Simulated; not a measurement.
Input file for the program: R-CCSD(T)/aug-cc-pVTZ on NH3 (SMILES N) with ghost functions.

Input:
```yaml
crystal:
  periodic: [false, false, false]
  atoms:
    - {symbol: N, position_ang: [0.03820228, 0.17655272, 0.30490449]}
    - {symbol: H, position_ang: [-0.23874454, -0.74046460, -0.02745915]}
    - {symbol: H, position_ang: [-0.60024194, 0.85723204, -0.09151782]}
    - {symbol: H, position_ang: [0.96518207, 0.37179989, -0.05658345]}
basis:
  gaussian:
    orbitals: aug-cc-pVTZ
    ghost_atoms:
      - {symbol: F, position_ang: [0.01014835, 0.27594024, 2.94085446]}
      - {symbol: H, position_ang: [0.02038903, 0.23968834, 1.97938992]}
magnetization: {spin_polarized: false}
correlation: {method: ccsd_t, electrons: outside_noble_gas}
scf: {lower_state_search: off}
```

Output:

```
WARN dft: RAYON_NUM_THREADS=2 ignored (pool sized by the plan → 2); use --threads N
Functional definition: HF
these checks for a lower state are left out or cut short: stability, starts, cluster_reference, orbital_swaps, neighbouring_geometries, increment
integrals: 0.64 GiB planned
1043 factors; integrals over basis functions are off by at most 1.3e-3 eV
mean field: 0.36 GiB planned
mean field evaluation 1: about -1527.8273 eV, gradient 3.2e1 eV
mean field evaluation 2: about -1527.8275 eV, gradient 3.2e1 eV
mean field evaluation 4: about -1529.8198 eV, gradient 1.6e0 eV
mean field evaluation 8: about -1529.8318 eV, gradient 7.2e-4 eV
mean field -1529.83179245 eV, -56.2202814154 hartree, gradient 8.3e-7 eV, S^2 0.000000; 0 other end points of the search recorded, 0 dependent functions left out
1 core orbitals not correlated
reference -1529.83179245 eV, -56.2202814154 hartree; 4, 4 occupied and 179, 179 virtual orbitals, 1043 factors
second order -6.55168204 eV of doubles, -0.00000000 eV of singles
coupled cluster: 1.80 GiB planned
cycle   1  -6.70713057 eV  change   -1.6e-1 eV  update   4.3e-2
cycle   2  -6.84259755 eV  change   -1.4e-1 eV  update   1.2e-2
cycle   3  -6.86754749 eV  change   -2.5e-2 eV  update   5.1e-3
cycle   4  -6.86628062 eV  change    1.3e-3 eV  update   1.2e-3
cycle   5  -6.86634952 eV  change   -6.9e-5 eV  update   5.2e-4
cycle   6  -6.86636101 eV  change   -1.1e-5 eV  update   1.5e-4
cycle   7  -6.86631390 eV  change    4.7e-5 eV  update   5.5e-5
cycle   8  -6.86630775 eV  change    6.1e-6 eV  update   2.3e-5
cycle   9  -6.86630681 eV  change    9.4e-7 eV  update   8.3e-6
perturbative correction -0.22787529 eV, -0.0083742624 hartree
Total energy: -1536.92597455 eV, -56.4809877990 hartree
Checks for a lower state left out: stability, starts, cluster_reference, orbital_swaps, neighbouring_geometries, increment
```

Self-consistency was reached.

Cost: about 18 core-seconds (a rough figure).
